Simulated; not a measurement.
Ideal-gas functions of C₃H₃NS, SMILES `c1cscn1` at 600 K and 1 bar, from a frequency run at PBE0-D4/def2-TZVP.

Molar mass 85.13 g/mol, point group Cs (symmetry number 1), electronic degeneracy 1, moments of inertia 58.595, 90.688, 149.283 u Å². Harmonic wavenumbers (cm⁻¹, unscaled): 485, 629, 630, 741, 784, 821, 892, 901, 921, 1076, 1166, 1265, 1374, 1448, 1541, 3231, 3238, 3279.

Use S(trans) = R[1.5 ln M + 2.5 ln T − 1.1517]; rotational temperatures θ = 24.2544 K / I; S(rot) = R[ln(√π/σ · √(T³/θAθBθC)) + 1.5]; for each mode x = 1.438777 ν̃/T, S = R[x/(eˣ − 1) − ln(1 − e⁻ˣ)] and H = RT x/(eˣ − 1); 1 cm⁻¹ = 0.0119627 kJ/mol; R = 8.31446 J/(mol·K).

By hand: the entropy, in J/(mol·K).

Translation 178.8. Rotation: θ = 0.4139, 0.2674, 0.1625 K, giving 113.7. Vibration, mode by mode: 7.51, 5.64, 5.63, 4.55, 4.19, 3.91, 3.42, 3.36, 3.23, 2.41, 2.04, 1.69, 1.37, 1.19, 0.99, 0.03, 0.03, 0.03, in all 51.2. Electronic 0.0. Sum 343.7 J/(mol·K).

By hand: H − E and G − E in kJ/mol, counted from the electronic energy.

Zero-point energy ½ × 24422 × 0.0119627 = 146.1; thermal vibration 20.6; translation, rotation and pV give 4 RT = 20.0. H − E = 186.7 kJ/mol, and G − E = 186.7 − 600 × 343.7/1000 = -19.5 kJ/mol.

Vibration gives 15 % of the entropy.

Wall-clock times of runs on this molecule (8 atoms): PBE0-D4/def2-TZVP relaxation, 26 s; PBE0-D4/def2-TZVP vibrational analysis, 2.1 min. They ran on 2 threads (processor not recorded). The program was a development build.
